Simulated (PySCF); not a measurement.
Isomers of C2H3Cl2 (doublet state), mass 96.961 u with the commonest isotopes. Computed with PBE0-D3(BJ)/def2-SVP geometry optimisation, gas phase (PySCF). One conformer each, none proved a minimum here; rigid rotors.

Question: Order these by rotational constant C, smallest first.
A. `[Cl:1][CH:2][CH2:3][Cl:4]` (doublet state) with Cl1–C2–C3–Cl4 -81°
B. `C[C](Cl)Cl` [radical]
C. `[CH2:1][CH:2]([Cl:3])[Cl:4]` (doublet state) with H–C1–C2–Cl3 77° and -90°

Answer: A (1845 MHz), B (2249 MHz), C (2316 MHz).

Question: Order these by rotational constant A, largest first.
A. `C[C](Cl)Cl` [radical]
B. `[Cl:1][CH:2][CH2:3][Cl:4]` (doublet state) with Cl1–C2–C3–Cl4 -81°
C. `[CH2:1][CH:2]([Cl:3])[Cl:4]` (doublet state) with H–C1–C2–Cl3 77° and -90°

Answer: B (12593 MHz), C (6899 MHz), A (6596 MHz).

Question: Order these by rotational constant B, largest first.
A. `[CH2:1][CH:2]([Cl:3])[Cl:4]` (doublet state) with H–C1–C2–Cl3 77° and -90°
B. `[Cl:1][CH:2][CH2:3][Cl:4]` (doublet state) with Cl1–C2–C3–Cl4 -81°
C. `C[C](Cl)Cl` [radical]

Answer: C (3310 MHz), A (3190 MHz), B (2021 MHz).

```
      SMILES  point group  Ia (u·Å²)  Ib (u·Å²)  Ic (u·Å²)      κ  μa (D)  μb (D)  μc (D)
[CH2]C(Cl)Cl            –      73.26     158.44     218.18  -0.62    0.06    1.74    0.73
  C[C](Cl)Cl           Cs      76.62     152.66     224.73  -0.51    0.00    1.49    0.27
   Cl[CH]CCl            –      40.13     250.12     273.93  -0.97    0.51    1.73    0.02
```

Run times: 3 timed runs behind this (PBE0-D3(BJ)/def2-SVP geometry optimisation; inputs of 7 atoms) needed 13 to 29 s of wall time each, on one thread (processor not recorded).
